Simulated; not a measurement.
Reactions of `CC(C=S)=CN`.

Isolated molecules relaxed with PBE0-D4/def2-TZVP; ΔE leaves out vibrations. CCSD(T)/CBS is the MP2 limit (def2-TZVPP, def2-QZVPP) plus CCSD(T) − MP2 in def2-TZVPP, frozen cores. This one scheme is used for every species, atoms too. Double bonds are as drawn, so ΔE can hold a change between cis and trans. Functionals use def2-TZVPP. No spin–orbit coupling; open shells (•) take unrestricted orbitals. Spin–orbit coupling would lower the free atoms: a little for C, S. One conformer a species, not always the lowest.

```tsv
reaction	CCSD(T)/CBS(def2) (kcal/mol)
`C/C(C=S)=C/N` → `CNCC#CS`	35.4
`C/C(C=S)=C/N` + H₂ → `C=C(C)C=S` + NH₃	-14.6
`C/C(C=S)=C/N` + H–F → `C/C(F)=C/N` + `C=S`	23.4
`C/C(C=S)=C/N` + H₂S → `C/C(S)=C/N` + `C=S`	?
`C/C(C=S)=C/N` + H₂O → `OC=S` + `C/C=C/N`	13.4
`C/C(C=S)=C/N` + H₂S → `S=CS` + `C/C=C/N`	?
`C/C(C=S)=C/N` → `C=C(C)SC=N`	7.3
`C/C(C=S)=C/N` → 4 C• + 7 H• + N• + S•	1248.6
`C/C(C=S)=C/N` → `C#CC(C)(N)S`	?
```

(1) Fill in the missing values. (Estimate.)

Largest T1 diagnostic: 0.018, for `S=CS`.

Results:

(1) The calculation gave: `C/C(C=S)=C/N` + H₂S → `C/C(S)=C/N` + `C=S`: +13.6 kcal/mol; `C/C(C=S)=C/N` + H₂S → `S=CS` + `C/C=C/N`: +8.3 kcal/mol; `C/C(C=S)=C/N` → `C#CC(C)(N)S`: +26.0 kcal/mol.

Wall-clock times of runs on species here (2 to 13 atoms): PBE0-D4/def2-TZVPP single point (16 runs), 0.05 to 4.7 s each; CCSD(T)/def2-TZVPP single point (16 runs), 0.1 s to 22 min each. They ran on 2 to 4 threads of various AMD EPYC, Arm Neoverse and Intel Xeon processors (where recorded). Some hosts were shared with other jobs. The program was a development build.
